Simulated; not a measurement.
Job for the program: R-RI-MP2/aug-cc-pVTZ on C4H8 (a complex). Files ending in .json are basis or fitting sets from the Basis Set Exchange.

Input:
```yaml
crystal:
  periodic: [false, false, false]
  atoms:
    - {symbol: C, position_ang: [0.72255759, 0.10536951, 0.54328835]}
    - {symbol: C, position_ang: [-0.56149168, -0.21801594, 0.49865039]}
    - {symbol: H, position_ang: [1.31211242, 0.21835379, -0.35854265]}
    - {symbol: H, position_ang: [1.23772250, 0.27087242, 1.48170338]}
    - {symbol: H, position_ang: [-1.15372802, -0.33155841, 1.39853380]}
    - {symbol: H, position_ang: [-1.07401047, -0.38261182, -0.44149369]}
    - {symbol: C, position_ang: [-0.24146185, 0.69802587, 4.25289228]}
    - {symbol: C, position_ang: [0.08124470, -0.58591553, 4.30494572]}
    - {symbol: H, position_ang: [-0.34138037, 1.22423195, 3.31133111]}
    - {symbol: H, position_ang: [-0.41927281, 1.27647813, 5.15146124]}
    - {symbol: H, position_ang: [0.18037240, -1.10947692, 5.24818696]}
    - {symbol: H, position_ang: [0.25949804, -1.16705123, 3.40831542]}
basis:
  gaussian:
    orbitals: aug-cc-pVTZ
    fitting: {mean_field: def2-universal-JKFIT, correlation: aug-cc-pVTZ-RIFIT.json}
magnetization: {spin_polarized: false}
correlation: {method: mp2, electrons: outside_noble_gas}
scf: {lower_state_search: off}
```

The head of its log:

```
WARN dft: RAYON_NUM_THREADS=2 ignored (pool sized by the plan → 2); use --threads N
Functional definition: HF
these checks for a lower state are left out or cut short: stability, starts, cluster_reference, orbital_swaps, neighbouring_geometries, increment
integrals: 0.49 GiB planned
444 factors; integrals over basis functions are off by at most 9.2e-1 eV
mean field: 0.80 GiB planned
mean field evaluation 1: about -4244.7734 eV, gradient 3.8e1 eV
mean field evaluation 2: about -4247.9830 eV, gradient 1.4e1 eV
mean field evaluation 4: about -4248.4786 eV, gradient 2.0e-1 eV
mean field evaluation 8: about -4248.4787 eV, gradient 1.5e-6 eV
mean field -4248.47870621 eV, -156.1287127311 hartree, gradient 1.5e-6 eV, S^2 0.000000; 0 other end points of the search recorded, 0 dependent functions left out
4 core orbitals not correlated
792 factors; their error is unknown
reference -4248.47870621 eV, -156.1287127311 hartree; 12, 12 occupied and 352, 352 virtual orbitals, 792 factors
```

**Question.** Give the final energy of this run.

**Answer.** -156.8116 hartree.
